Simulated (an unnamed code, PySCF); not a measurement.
Dimer: C2H4 (SMILES C=C) (first 6 atoms) with C2H2 (SMILES C#C); geometry from B3LYP-D3(BJ)/def2-TZVP.
(charge 0, multiplicity 1):
```xyz
10

C     -0.71717    -0.18806    -0.11772
C      0.60375    -0.08715    -0.16159
H     -1.35697     0.68497    -0.16386
H     -1.21262    -1.14800    -0.03566
H      1.24347    -0.96033    -0.11735
H      1.09922     0.87263    -0.24540
C      0.06424     0.15662     3.61564
C      0.10674     0.25540     4.80831
H      0.02657     0.06916     2.55454
H      0.14461     0.34274     5.86659
```

Counterpoise-corrected where a basis set is named; no monomer relaxation.

Cores are frozen in the correlated methods. CBS(a, b) extrapolates the correlation energy as X⁻³ and adds the Hartree–Fock energy of set b.

Programs: the unnamed code with Gaussian orbitals; PySCF for the dispersion terms.

The comparison value is -1.46 kcal/mol (MP2/CBS(aug-cc-pVDZ, aug-cc-pVTZ) + ΔCCSD(T)/aug-cc-pVDZ). It is a level with limits of its own, not the exact answer.

### Question
Order these levels by how close they come to the comparison value for the interaction energy, closest first: BLYP/def2-TZVPPD, B2PLYP-D3(BJ)/def2-TZVPPD, PBE/def2-TZVPPD. Give each level's value less the comparison value.

### Answer
B2PLYP-D3(BJ)/def2-TZVPPD (-0.01 kcal/mol), PBE/def2-TZVPPD (0.35 kcal/mol), BLYP/def2-TZVPPD (1.25 kcal/mol)
